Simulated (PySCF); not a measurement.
C4H10S: core ionisation energies

Compound: C₄H₁₀S.
Cartesian coordinates in Å at the GFN2-xTB level; atoms count from 1:
```
atom  x, y, z in Å
C1    -2.072    0.578    0.449
C2    -0.923   -0.034   -0.344
C3     0.371   -0.051    0.468
C4     1.519   -0.647   -0.329
S5     3.076   -0.698    0.627
H6    -2.258    0.005    1.355
H7    -2.982    0.588   -0.145
H8    -1.836    1.601    0.733
H9    -0.767    0.540   -1.260
H10   -1.182   -1.056   -0.633
H11    0.625    0.971    0.763
H12    0.226   -0.634    1.380
H13    1.707   -0.086   -1.245
H14    1.318   -1.687   -0.587
H15    3.175    0.618    0.803
```

Theory: delta-SCF UKS SCAN, pcX-2 on the ionised atom, pcseg-1 elsewhere, spin-free X2C in PySCF. Binding energies are ΔSCF values: E(core-ionised, relaxed orbitals) − E(ground state) at a fixed geometry, referred to the vacuum level.

Question: What binding energy does each computed site have?

Answer: 
```csv
atom(s),bonded to,level,binding energy (eV),above the level's lowest (eV),count
C1,C and 3 H,C 1s,290.58,0.00,1
C2,2 C and 2 H,C 1s,290.60,+0.02,1
C3,2 C and 2 H,C 1s,290.61,+0.03,1
C4,"S, C and 2 H",C 1s,291.25,+0.67,1
S5,C and H,S 1s,2477.04,0.00,1
```

The listed C 1s values span 0.67 eV, from C1 (bonded to C and 3 H) to C4 (bonded to S, C and 2 H). The widest gap between neighbouring values is 0.64 eV, between 290.61 and 291.25 eV. Summing the Pauling electronegativity differences to the bonded atoms, each weighted by its formal bond order, gives -1.05 for the lowest site and -0.67 for the highest; no listed site has a larger sum than the highest. The values 290.58, 290.60 and 290.61 eV lie too close for their order to be trusted.

Question: Which effective nuclear charge Zeff reproduces each element's mean 1s value in the hydrogen-like formula E = 13.606 eV × Zeff²?

Answer: C (Z = 6): mean 290.8 eV, Zeff = 4.62, Z − Zeff = 1.38; S (Z = 16): mean 2477.0 eV, Zeff = 13.49, Z − Zeff = 2.51. Means run over the listed sites, weighted by atom count.

Not every level is listed. One conformer (not necessarily the lowest) at the GFN2-xTB geometry, without solvent, vibrations or thermal averaging.

Time and hardware: the PySCF run behind this (15 atoms in its input) took 52 s on one thread (processor not recorded).
